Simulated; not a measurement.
dihydrogen (H$_{2}$), singlet, at the geometry of the source list; MP2/6-31G** run with an electronic-structure code.

Here is a job for the program.
Input:
```yaml
crystal:
  periodic: [false, false, false]
  atoms:
    - {symbol: H, position_ang: [0.00000000, 0.00000000, 0.36858300]}
    - {symbol: H, position_ang: [0.00000000, 0.00000000, -0.36858300]}
basis:
  gaussian:
    orbitals: 6-31G__.json
magnetization: {spin_polarized: false}
correlation: {method: mp2, electrons: outside_noble_gas}
accuracy: high
```
The basis file holds 6-31G** in the JSON format of the Basis Set Exchange.

What the program printed (banner, timings and long lists left out):

```
Functional definition: HF
132 factors; integrals over basis functions are off by at most 1.1e-8 eV
mean field evaluation 1: about -30.7398 eV, gradient 3.4e0 eV
mean field evaluation 2: about -30.7391 eV, gradient 3.4e0 eV
mean field evaluation 4: about -30.7848 eV, gradient 1.7e-2 eV
mean field evaluation 8: about -30.7847 eV, gradient 6.7e-7 eV
mean field -30.78473917 eV, -1.1313182978 hartree, gradient 2.1e-8 eV, S^2 0.000000; 0 other end points of the search recorded, 0 dependent functions left out
reference -30.78473917 eV, -1.1313182978 hartree; 1, 1 occupied and 9, 9 virtual orbitals, 132 factors
second order -0.71660887 eV of doubles, -0.00000000 eV of singles
Total energy: -31.50134804 eV, -1.1576531881 hartree
```
